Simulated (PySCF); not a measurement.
How PBE and PBE0 compare on the dipole moment of organic and small non-metal molecules.

Values in D, from PySCF. Where two bases are given, the first is that of PBE. PBE0 is a level with its own limits.

| system | basis | PBE | PBE0 | PBE − PBE0 |
|---|---|---|---|---|
| bithiophene singlet | def2-TZVP | 0.00 | 0.00 | 0.00 |
| benzene singlet | def2-TZVP | 0.00 | 0.00 | 0.00 |
| pentafluoroethane singlet | def2-TZVP | 1.35 | 1.47 | -0.12 |
| phenol singlet | def2-TZVP | 1.31 | 1.33 | -0.01 |
| tetrafluoroethylene singlet | def2-TZVP | 0.00 | 0.00 | 0.00 |
| propylene carbonate singlet | def2-TZVP | 5.22 | 5.43 | -0.21 |
| norbornene singlet | def2-SVP | 0.29 | 0.28 | 0.01 |
| iodobenzene singlet | def2-TZVP | 1.61 | 1.70 | -0.09 |
| pyridine singlet | def2-TZVP | 2.15 | 2.21 | -0.05 |
| c1coc(-c2nccs2)c1 singlet | def2-TZVP | 0.77 | 0.77 | 0.00 |
| CC(C)CCC#N singlet | def2-SVP | 3.61 | 3.74 | -0.13 |
| FCC(F)(F)F singlet | def2-TZVP | 1.86 | 2.01 | -0.15 |
| O=Cc1ccccc1O singlet | def2-TZVP | 4.81 | 4.91 | -0.09 |
| CC(C)CCC=O singlet | def2-SVP | 2.37 | 2.54 | -0.18 |
| C=Cc1ccc(-c2ccco2)cc1 singlet | def2-SVP | 0.88 | 0.78 | 0.10 |
| CC(C)CCO singlet | def2-SVP | 1.57 | 1.70 | -0.13 |
| COc1ccsc1-c1cc2sccc2s1 singlet | def2-SVP | 2.93 | 3.07 | -0.14 |
| c1ccoc1 singlet | def2-TZVP | 0.52 | 0.59 | -0.07 |
| c1ccc(Sc2nccs2)cc1 singlet | def2-SVP | 0.82 | 0.95 | -0.13 |
| Cc1ccsc1-c1ccsc1 singlet | def2-SVP | 0.60 | 0.71 | -0.10 |
| FC(F)(F)CC(F)(F)F singlet | def2-TZVP | 1.89 | 2.03 | -0.14 |

**Question.** What do these rows say about the size and sign of the difference from PBE0?

**Answer.** The mean difference from PBE0 is -0.08 D (median -0.09) and the mean absolute one 0.09 D (median 0.10); PBE lies above in 3 and below in 18 of 21 cases. It is closest for bithiophene singlet (0.00), tetrafluoroethylene singlet (0.00), benzene singlet (0.00) and furthest off for propylene carbonate singlet (-0.21), CC(C)CCC=O singlet (-0.18), FCC(F)(F)F singlet (-0.15).
